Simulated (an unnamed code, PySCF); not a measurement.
Gas-phase reaction (SMILES): CO (CH4O) [methanol] -> C[O] + H atom; the H-O bond at the site shown breaks (other sites are not compared here).

Structures are relaxed separately at B3LYP-D3(BJ)/def2-TZVP in the unnamed code. Valence correlation only, unless marked. Open shells are spin-unrestricted. No spin-orbit coupling. Non-relativistic. CBS marks a two-point X^-3 extrapolation of the correlation energy; Hartree-Fock from the larger set. [CCSD(T)-MP2]/basis is that difference in the basis named. Thermal terms are rigid-rotor harmonic-oscillator values from B3LYP-D3(BJ) frequencies (PySCF) at 298.15 K and 1 atm. 1 Eh = 627.5095 kcal/mol. Atoms have translation alone. Electronic entropy comes from spin alone.

| species | E, RI-MP2/CBS(aug-cc-pVTZ,aug-cc-pVQZ)+[CCSD(T)-MP2]/aug-cc-pVTZ (unnamed code) (Eh) | E, wB97X-V/def2-TZVPD (unnamed code) (Eh) | H - E (Eh) | G - E (Eh) |
|---|---|---|---|---|
| CO (CH4O) | -115.61566 | -115.73216 | 0.05533 | 0.02827 |
| C[O] | -114.93453 | -115.05883 | 0.04008 | 0.01316 |
| H atom | -0.49995 | -0.50049 | 0.00236 | -0.01065 |

Q: Work out ΔE and ΔH, ΔG, ΔS and the equilibrium constant at 298.15 K at the first level, then ΔH at the second.

A: 
1. ΔE = [(-114.93453) + (-0.49995)] - [(-115.61566)] = 0.18118 Eh = 113.7 kcal/mol at RI-MP2/CBS(aug-cc-pVTZ,aug-cc-pVQZ)+[CCSD(T)-MP2]/aug-cc-pVTZ.
2. The terms H - E add up to -0.01289 Eh, so ΔH = (0.18118 + (-0.01289))×627.5095 = 105.6 kcal/mol.
3. The terms G - E add up to -0.02576 Eh, so ΔG = 97.5 kcal/mol, and ΔS = (-0.01289 - (-0.02576))×627509.5/298.15 = 27.1 cal/(mol K).
4. log10 K = -ΔG/(RT ln 10) = -71.5, with RT ln 10 = 1.3642 kcal/mol.
5. With ΔH and ΔS taken as constant, ΔG changes sign near ΔH/ΔS = 3900 K, a rough figure that leaves out heat capacities.
6. At wB97X-V/def2-TZVPD the same steps give ΔE = 108.5 and ΔH = 100.4 kcal/mol, a shift of -5.2 from the first level.
7. Tabulated enthalpies of formation (CO (CH4O) -48.0 kcal/mol, ATcT 1.112; C[O] 4.1 kcal/mol, G2/97 table; H atom 52.1 kcal/mol, ATcT 1.112) give ΔH = 104.2, so the errors are +1.4 and -3.8 kcal/mol; the tables hold anharmonic motion, scalar relativity, spin-orbit effects, which both levels lack, and core correlation, which the frozen-core level lacks. G2/97 and CRC values are older and not checked against later work.
